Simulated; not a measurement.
## How far each method lies from full CI for HCN, singlet

Geometry: a point of a breathe scan, not a stationary point.

```json
{"atom": "N", "x (Å)": "0.0000", "y (Å)": "0.0000", "z (Å)": "1.9398"}
{"atom": "C", "x (Å)": "0.0000", "y (Å)": "0.0000", "z (Å)": "-0.0444"}
{"atom": "H", "x (Å)": "0.0000", "y (Å)": "0.0000", "z (Å)": "-1.8954"}
```

Basis 6-31G. Only valence electrons are correlated (noble-gas cores frozen), which leaves 10 electrons in 18 orbitals. R marks a restricted (for open shells ROHF) determinant, U an unrestricted one. Active spaces: valence = (10e, 9o) chosen from the atoms' valence shells; pair = (2e, 2o) about the gap.

Full CI is exact within this basis and frozen core; it isn't the basis-set limit. The frozen core follows each run's orbitals, which can shift R against U totals by a few meV.

Unrestricted rows (U) aren't spin-pure: their determinants' ⟨S²⟩ exceeds S(S+1) by up to 2.88, so they mix in states of higher spin. HF rows are the lowest solutions found. Coupled cluster chose its determinant by trial CCSD, here up to 0.40 eV above the lowest Hartree–Fock solution of its kind, and MP2 stands on that determinant too.

The UHF ⟨S²⟩ is 2.877, the T1 diagnostic (RCCSD) is 0.1641 and the largest doubles amplitude (RCCSD) is 0.305.

```csv
level,E − E(determinant under the R cluster runs) (eV)
UHF,-7.2691
RMP2,-8.5121
UMP2,-9.0353
RCCSD*,-9.3312
UCCSD*,-10.3536
RCCSD(T)*,-11.3612
UCCSD(T)*,-10.5550
```

Estimate how far full CI in 6-31G lies from RCCSD(T). The table doesn't fix it; the size of (T) and the diagnostics are the guide.

Full CI in 6-31G lies 30.2 kJ/mol above RCCSD(T), which is 15 % of the (T) step (-195.9 kJ/mol). (T) overshoots here: it takes the energy past the reference. The miss exceeds 1 kcal/mol.

The other levels:

```csv
level,E − E(full CI) (kJ/mol),share of correlation (%),wall time
BCCD(T)*,-64.0,106.00,1.1 s
RCCSDT*,13.4,98.74,–
UCCSDT*,19.3,98.19,–
RCCSDT(Q)*,-22.8,102.14,1.9 s
UCCSDT(Q)*,12.3,98.84,11 s
RCCSDTQ*,3.9,99.63,18 s
CASSCF (valence space),179.0,83.21,–
NEVPT2 (valence space),48.2,95.48,3.6 s
MRCISD (valence space),7.8,99.27,–
MRCISD+Q (valence space),2.6,99.76,4.9 s
MRCISD+Q(relaxed) (valence space),0.1,99.99,6.5 s
```

An asterisk marks runs whose energy the program itself flagged as in doubt.

The correlation energy at full CI, counted from the determinant under the R cluster runs, is -11.048 eV. That run took 6.6 min on 1 thread of Arm Neoverse V1, shared host over 18,367,552 determinants.

Run but not shown, since their state or frozen core can't be matched to the reference's or they repeat it: RHF, CISD, CASSCF (pair space), NEVPT2 (pair space), MRCISD (pair space), MRCISD+Q (pair space).

Times hold each run's SCF and search for its determinant on a shared host, so for small cases they say little of a method's own cost; they ran on 1 thread of Arm Neoverse V1.

Not variational, and here over 5 meV under the exact energy: RCCSD(T), BCCD(T), RCCSDT(Q).

The full-CI state has the irrep A1 of C2v, in the program's axes (one component, if the state is degenerate).

Natural occupations of full CI about the gap: 1.977 1.892 1.702 1.531 1.531 0.462 0.462 0.305 0.092 0.011; effectively unpaired electrons, Σ n²(2−n)², 2.64. No single determinant describes this state well, so single-reference rows can miss without a flag.
